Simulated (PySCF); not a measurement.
CH$_{4}$O, charge -1, doublet, at the geometry of the source list (a state made from the parent by changing its charge; the spin is typed, not shown lowest) (in this run its highest filled SCF level lies above zero, so its values depend strongly on the basis, on diffuse functions most of all). Base run: PySCF with CCSD(T)/6-31G.

PySCF was given this input:
```python
from pyscf import gto, scf, cc

mol = gto.M(
    atom='''
C    -0.362900    0.007400    0.017200
O     0.906800   -0.437700   -0.394800
H    -0.496800   -0.095100    1.099400
H    -1.089800   -0.623700   -0.490200
H    -0.538300    1.050700   -0.266200
H     1.581000    0.098500    0.034600
''',
    basis='6-31g',
    charge=-1,
    spin=1,
    verbose=4,
)

mf = scf.UHF(mol)
mf.kernel()

mycc = cc.CCSD(mf)
mycc.kernel()
et = mycc.ccsd_t()
print('E(CCSD(T)) = %.10f' % (mycc.e_tot + et))
mf.analyze()
```

Variants of this job, named by their change:

```
change                      ΔE vs base (mEh)  MP2 correlation (Eh)  CC correlation without the perturbative part (Eh)  basis functions
--------------------------  ----------------  --------------------  -------------------------------------------------  ---------------
base                                   0.000              -0.22513                                           -0.24434               26
method = mp2                          23.726              -0.22513                                                  -               26
cart = on                              0.000              -0.22513                                           -0.24434               26
cc.iterative_damping = 0.8             0.000              -0.22513                                           -0.24434               26
frozen = 3                            40.861              -0.18530                                           -0.20400               26
frozen = 2                             2.181              -0.22277                                           -0.24220               26
method = cisd                         23.084                     -                                                  -               26
cc.diis_space = 10                     0.000              -0.22513                                           -0.24434               26
cc.conv_tol = 1e-9                     0.000              -0.22513                                           -0.24434               26
method = ccsd                          4.513              -0.22513                                           -0.24434               26
```

Open shells are given as the SCF converged; they aren't shown to be the lowest states, and a large step between rows can be another state.
